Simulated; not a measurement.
System: hcp Zr. Method: HSE06 (PAW).

Settings: plane-wave cutoff 520 eV, 12×12×6 k mesh (along the axes of the cell as run), Fermi–Dirac smearing of 0.094 eV, scalar-relativistic PAW data made under PBE.

Computed at the level's own relaxed cell.

Hill averages of the elastic tensor: K = 98.3 GPa, G = 48.0 GPa. Volume 23.490 Å³/atom, mean atomic mass 91.224 u.

**Question.** Work out the density, the sound velocities of a polycrystal and the elastic Debye temperature, and Pugh's ratio at this level.

**Answer.** ρ = 1.66054 × 91.224/23.490 = 6.449 g/cm³. v_l = √[(K + 4G/3)/ρ] = 5.017 km/s and v_t = √(G/ρ) = 2.728 km/s. The mean follows from 3/v_m³ = 1/v_l³ + 2/v_t³: v_m = 3.043 km/s. Θ_D = (ħ/k_B) v_m (6π²/V)^(1/3) = 76.38 K Å s/km × 3.043 × 1.3610 Å⁻¹ = 316 K, counting all atoms of the cell. K/G = 2.05, to be set beside Pugh's rough bound of 1.75 between brittle and ductile metals.

Note: hybrids on metals are sensitive to the k mesh.
